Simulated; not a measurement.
GeSe (Pnma, No. 62), treated with r²SCAN+rVV10 (plane waves, PAW).

Settings: plane-wave cutoff 560 eV, 4×10×8 k mesh (along the axes of the cell as run), Fermi–Dirac smearing 0.01 eV, scalar-relativistic PAW data made under PBE.

Cell (relaxed at this level):

GeSe is modelled in the orthorhombic space group Pnma (No. 62), Pearson symbol oP8. Conventional cell: a = 10.9573 Å, b = 3.7959 Å, c = 4.5485 Å, α = β = γ = 90.00°. Ge on 4c is surrounded by 3 Se at 2.558 Å (trigonal pyramidal). Se on 4c has 3 Ge at 2.558 Å (trigonal pyramidal). (Neighbours: up to the widest gap in distance over summed covalent radii, below 1.35, at either atom.)

Question: Estimate the band gap that the calculation returns.

Answer: 
band gap: 1.03 eV (direct)

Spin–orbit coupling is not included.

The program is a quantum-chemistry and plane-wave code.
